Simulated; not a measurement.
Volume per atom (Å³/atom) of 20 elemental solids other than molecular ones, computed with LDA (PAW) and with PBEsol (PAW). The set holds measured phases with no doubt noted on the run or the magnetic state but for the caveats below. 47 more of the class have both values but aren't in it, for one of these reasons: built or high-temperature cells, doubts on the run or the magnetic state, unlike cells, values of zero, layered or molecular crystals. Solids without a value at one level (not run, failed, or a magnetic order lost), or held back for tests, aren't counted.

All rows, in order of the shift (worked out from unrounded values):

```csv
solid,LDA,PBEsol,shift (%)
hcp Os,13.70,13.89,+1.4
hcp Re,14.33,14.55,+1.5
hcp Tc,13.77,14.00,+1.7
hcp Ru,13.09,13.32,+1.8
white tin (β-Sn),26.17,26.88,+2.7
hcp Zr,21.78,22.46,+3.1
hcp Co,10.01,10.37,+3.6
hcp Hf,20.83,21.61,+3.7
hcp Be,7.55,7.84,+3.8
α-phase Ga,18.36,19.06,+3.8
hcp Ti,16.11,16.73,+3.9
body-centred tetragonal In,24.60,25.55,+3.9
hcp Mg,21.61,22.51,+4.2
hcp Zn,13.62,14.22,+4.4
hcp Y,29.93,31.33,+4.7
hcp Cd,20.06,21.02,+4.8
hcp Tl,27.29,28.61,+4.8
hcp Sc,22.53,23.65,+4.9
double-hcp La,32.21,33.96,+5.4
hcp Lu,25.99,27.48,+5.8
```

The shift from LDA to PBEsol has a median of +3.8 %, and eight in ten lie between +1.7 % and +5.0 %; PBEsol is the larger in 20 of 20.

The program's runs of these crystals have no spin polarisation, but for hcp Co.

Density-functional runs with spin start from parallel moments for hcp Co.

Spin–orbit coupling is left out, also for the solids with elements from indium on (body-centred tetragonal In, hcp Os, white tin (β-Sn), double-hcp La, hcp Tl, hcp Re, hcp Hf, hcp Lu); its size isn't shown.

The program's density-functional and Hartree–Fock values are scalar-relativistic unless marked +SOC, with PAW data made under PBE.
